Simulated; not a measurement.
We consider bcc K, described by PBE (PAW).

A relaxed, unreconstructed slab of the (211) face has 6 atoms, two equal faces of 34.144 Å² each and an energy of -9226.2050 eV. A bulk cell of 6 atoms with the same orientation and in-plane k mesh has -9226.7035 eV. Energies are extrapolated to zero smearing.

Run with plane-wave cutoff 500 eV, 8×12×1 k mesh (along the axes of the cell as run), Fermi–Dirac smearing 0.1 eV, scalar-relativistic PAW data made under PBE.

Worked out: γ = (E_slab − N E_bulk per atom)/2A = [-9226.2050 − 6 × (-9226.7035/6)]/(2 × 34.144) = 0.0073 eV/Å². With 16.022 J/m² per eV/Å² this is 0.12 J/m², or 0.25 eV per surface cell and face.
